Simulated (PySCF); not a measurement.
Gas-phase reaction: 4 CH3CHO (ethanal) = 2 CH3COOH + C4H8 (isobutene)

Energies from PySCF, thermal terms from the rigid-rotor harmonic-oscillator model, ideal gas at 1 bar. The comparison is the NASA 1993 polynomial table, which mixes measured and estimated data. † marks an energy on the PBE0/def2-TZVP geometry and frequencies; other levels use their own. MP2 and CCSD(T) freeze the core. 6-31G* has spherical d functions here. All species are closed-shell singlets. B3LYP is the form with VWN-RPA correlation. MP2 isn't extrapolated to the basis-set limit; its ΔH°(298 K) is -215.1 kJ in def2-SVP and -225.3 kJ in def2-TZVPP. CCSD(T) isn't extrapolated to the basis-set limit. The harmonic model lacks anharmonicity and excited electronic states, which grow with temperature; levels with a mode under 35 cm⁻¹ are left out. Internal rotation in CH3CHO (ethanal), CH3COOH, C4H8 (isobutene) is treated as a harmonic vibration of one conformer, which makes the entropy rough.

log10 K (1 bar standard state):

```csv
T (K),table,B3LYP/6-31G*,CCSD(T)/def2-SVP†,M06-2X/def2-TZVP†,MP2/def2-TZVPP†,PBE0/def2-TZVP
600,8.7,5.0,7.8,9.9,10.1,9.5
800,4.0,1.4,3.6,5.2,5.3,4.9
1000,1.3,-0.7,1.1,2.3,2.5,2.1
1200,-0.5,-2.0,-0.6,0.5,0.6,0.3
2500,-4.8,-5.4,-4.7,-4.2,-4.1,-4.3
```
Ten kJ in ΔG° is worth 0.87 decades in K at 600 K and 0.21 at 2500 K.
